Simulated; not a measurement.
Species: C2H9OSi2, net charge 0, doublet state. It need not be the lowest isomer of its formula. 
Structure (B3LYP-D3(BJ)/def2-TZVP minimum search):
```xyz
14

Si    -0.8791    -0.0399    -0.4962
C     -1.6612     1.6453    -0.7662
C     -1.6974    -0.9460     0.9358
O      0.7127     0.2178    -0.1289
Si     2.1467    -0.4351     0.3113
H     -2.7221     1.5477    -1.0039
H     -1.1749     2.1815    -1.5819
H     -1.5648     2.2468     0.1437
H     -1.2345    -1.9178     1.1137
H     -1.6068    -0.3524     1.8517
H     -2.7584    -1.1073     0.7356
H      2.6902    -1.2736    -0.7829
H      1.9835    -1.2771     1.5214
H      3.0918     0.6639     0.6053
```
Charge 0, spin multiplicity 2.


Quantity: enthalpy of formation at 298 K (from the atomisation energy, B3LYP-D3(BJ)/def2-TZVP harmonic zero-point and thermal terms from the program, and the atoms' enthalpies of formation in the G2/97 table, which holds older values for B and Si; no spin-orbit terms, and no core term in the frozen-core levels), in kJ/mol. Correlated levels leave the core frozen unless marked. UHF or UKS for open shells. No spin-orbit coupling. Non-relativistic. The coupled-cluster limit lacks core correlation, which all-electron functionals hold. Basis-set limits of correlation are two-point, X^-3; Hartree-Fock from the larger set.

```json
[
 {"level": "HF/6-31G*", "program": "unnamed code", "enthalpy of formation at 298 K (kJ/mol)": "973.5"},
 {"level": "PBE/def2-TZVPD", "program": "unnamed code", "enthalpy of formation at 298 K (kJ/mol)": "-299.0"},
 {"level": "r2SCAN-D3(BJ)/def2-TZVPD", "program": "unnamed code + dftd3", "enthalpy of formation at 298 K (kJ/mol)": "-326.0"},
 {"level": "PBE0-D3(BJ)/def2-TZVP", "program": "unnamed code + dftd3", "enthalpy of formation at 298 K (kJ/mol)": "-286.8"},
 {"level": "PBE0/def2-TZVP", "program": "unnamed code", "enthalpy of formation at 298 K (kJ/mol)": "-259.7"},
 {"level": "BHLYP-D3(BJ)/def2-TZVPD", "program": "unnamed code + dftd3", "enthalpy of formation at 298 K (kJ/mol)": "-226.1"},
 {"level": "LC-wPBE-D3(BJ)/def2-TZVPD", "program": "unnamed code + dftd3", "enthalpy of formation at 298 K (kJ/mol)": "-308.6"}
]
```

Predict the CCSD(T)/CBS(cc-pV(T+d)Z,cc-pV(Q+d)Z) result.

-321.9 kJ/mol, so LC-wPBE-D3(BJ)/def2-TZVPD differs from it by 13.3 kJ/mol.
